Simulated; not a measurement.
## A basis-limit estimate, worked out

An elementary step of CH4FNO, closed shell (CH₃NO ([NH][CH][OH]) + HF → CH₃NO ([NH2][CH][O]) + HF; bonds formed: H1–F7, N5–H6; bonds broken: H1–O2, H6–F7). “Start” is the structure reached by relaxing down from the saddle towards the reactants; PBE0-D4/def2-TZVP structures. The saddle:

```csv
atom,x (Å),y (Å),z (Å)
H1,-1.1971,-0.5298,0.4672
O2,-0.5394,-1.2663,0.0880
C3,0.4996,-0.6141,-0.2946
H4,1.3067,-1.2077,-0.7229
N5,0.5661,0.6665,-0.1714
H6,-0.4685,1.0329,0.3307
F7,-1.5650,0.7789,0.7862
H8,1.3978,1.1396,-0.4834
```

Computed with an electronic-structure code (basis: def2-TZVPP and def2-QZVPP); correlated methods freeze the cores.

Energies in eV:

| quantity | saddle | start |
| --- | --- | --- |
| Hartree–Fock, triple zeta (X = 3) | -7321.23998 | -7321.72073 |
| Hartree–Fock, quadruple zeta (X = 4) | -7321.57379 | -7322.05514 |
| MP2 correlation, X = 3 | -24.32078 | -24.04855 |
| MP2 correlation, X = 4 | -26.25933 | -25.97875 |
| CCSD(T) correlation, X = 3 | -25.53523 | -25.30073 |

Q: Work out the barrier at the basis limit: extrapolate Hartree–Fock as E(X) = E∞ + A exp(−7.88 √X) and the MP2 correlation as E(X) = E∞ + B X^−2.97 (the exponents that Neese and Valeev fitted for def2-TZVPP and QZVPP), then add CCSD(T) − MP2 in triple zeta.

A: Each step is linear, so take the differences first (saddle − start): Hartree–Fock 0.48075 (X = 3) and 0.48135 (X = 4); MP2 correlation -0.27223 and -0.28058; CCSD(T) correlation -0.23450.
Two points give E∞ = E(4) + w [E(4) − E(3)], with w = 1/(exp(7.88 (2 − √3)) − 1) = 0.1377 for Hartree–Fock and w = 1/((4/3)^2.97 − 1) = 0.7407 for the correlation.
Hartree–Fock: 0.48135 + 0.1377 × 0.00060 = 0.4814 eV.
MP2 correlation: -0.28058 + 0.7407 × (-0.00835) = -0.2868 eV.
CCSD(T) − MP2: -0.23450 − (-0.27223) = 0.0377 eV.
Sum: 0.4814 + (-0.2868) + 0.0377 = 0.2323 eV, or 5.36 kcal/mol. Plain CCSD(T) in triple zeta gives 0.2463 eV, so the larger basis shifts the result by -0.0140 eV.

T1 diagnostic: at most 0.016.

Labels in which every atom is bracketed show which atoms are joined, not bond orders.

For scale, one of the runs: CCSD(T)/def2-TZVPP, 180 basis functions, launched by `dft run in.yaml --threads 2 --pin off --events-out ev --progress --plain --max-ram 4352MiB`. Hardware: 2 CPU threads of an Intel Xeon 6975P-C, shared host. Wall time 17 s; peak host memory 2 GiB.
